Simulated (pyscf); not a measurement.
5 gas-phase steps of one pattern: hydrogen abstraction on the doublet surface, Ge–H or H–Si broken and Ge–H or H–Si formed. PySCF, gas phase, ωB97X-D3(BJ)/def2-SVP geometries. Electronic energies in kcal/mol, from the separated reactants; ΔE‡ and ΔE at ωB97M-D3(BJ)/def2-TZVP. Rows were drawn at random from the steps of this pattern with a verified saddle, stable references and no exit in the data more than 5 kcal/mol lower.

| row | step | ΔE | ΔE‡ |
|---|---|---|---|
| 1 | H₃Si–SiH₃ (SMILES [SiH3][SiH3]) + SiH₃• (SMILES [SiH3]) → •H₂Si–SiH₃ (SMILES [SiH2][SiH3]) + SiH₄ (SMILES [SiH4]) | -3.4 | 6.8 |
| 2 | H₃Si–Si•(SiH₃)–SiH₃ (SMILES [SiH3][Si]([SiH3])[SiH3]) + GeH₄ (SMILES [GeH4]) -> H₃Si–SiH(SiH₃)–SiH₃ (SMILES [SiH3][SiH]([SiH3])[SiH3]) + GeH₃• (SMILES [GeH3]) | +0.7 | 6.6 |
| 3 | F–SiH₃ (SMILES F[SiH3]) + SiH₃• (SMILES [SiH3]) → F–SiH₂• (SMILES F[SiH2]) + SiH₄ (SMILES [SiH4]) | +2.1 | ? |
| 4 | H₃Si–Si•(SiH₃)–SiH₃ (SMILES [SiH3][Si]([SiH3])[SiH3]) + H₃Si–SiH₃ (SMILES [SiH3][SiH3]) -> H₃Si–SiH(SiH₃)–SiH₃ (SMILES [SiH3][SiH]([SiH3])[SiH3]) + •H₂Si–SiH₃ (SMILES [SiH2][SiH3]) | +5.5 | 9.6 |
| 5 | GeH₃• (SMILES [GeH3]) + Cl–SiH₂–Cl (SMILES Cl[SiH2]Cl) → GeH₄ (SMILES [GeH4]) + Cl–SiH•–Cl (SMILES Cl[SiH]Cl) | +7.6 | 11.7 |

Question: Fit ΔE‡ = a + b·ΔE to the other rows and predict row 3.

Answer: Over the 4 complete rows the means are +2.6 (ΔE) and 8.7 (ΔE‡); least squares gives b = 0.45 and a = 7.5 kcal/mol, with residuals of 0.9 kcal/mol (root mean square; largest 1.2, row 2). For row 3: 7.5 + 0.45 × (+2.1) = 8.4 kcal/mol. The computed barrier is 11.0 kcal/mol, 2.6 over the line. The line follows its four rows fairly closely, yet misses row 3 by far more than their residuals: a good fit to so few steps doesn't ensure a good prediction for another. Each barrier is that of the saddle found. Elements up to Kr have no core potential and no relativistic terms here.
